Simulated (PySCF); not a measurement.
Highest orbital energy against ionisation energy along the halogens

Calculated with PySCF 2.14, no spin-orbit coupling. Each cell gives −ε(HOMO) / ΔSCF in eV; NIST values include spin-orbit coupling, (s) semi-empirical, (t) theoretical.

```
                         species              UHF              LDA              PBE             PBE0           r2SCAN  NIST (lowest levels)
 F (x2c-QZVPPall, spin-free X2C)  18.481 / 15.637  10.313 / 17.935  10.248 / 17.629  12.528 / 17.423  10.746 / 17.515                17.423
Cl (x2c-QZVPPall, spin-free X2C)  13.064 / 11.746   8.179 / 13.183   8.101 / 12.949   9.576 / 12.934   8.445 / 12.995                12.968
Br (x2c-QZVPPall, spin-free X2C)  11.777 / 10.711   7.551 / 12.074   7.415 / 11.784   8.739 / 11.791   7.746 / 11.850                11.814
 I (x2c-QZVPPall, spin-free X2C)   10.416 / 9.541   6.874 / 10.804   6.723 / 10.513   7.875 / 10.536   7.000 / 10.537                10.451
At (x2c-QZVPPall, spin-free X2C)    9.784 / 8.981   6.536 / 10.273    6.354 / 9.955    7.430 / 9.967    6.602 / 9.927                 9.318
```

Task: How far is −ε(HOMO) from ΔSCF on average for each method, and why?

Result: UHF 1.38 eV; LDA -4.96 eV; PBE -4.80 eV; PBE0 -3.30 eV; r2SCAN -4.46 eV. Hartree-Fock orbital energies lack relaxation and so exceed the ΔSCF value; semilocal functionals have convex E(N) from self-interaction, so their HOMO lies far too high; exact exchange moves hybrids part of the way back.
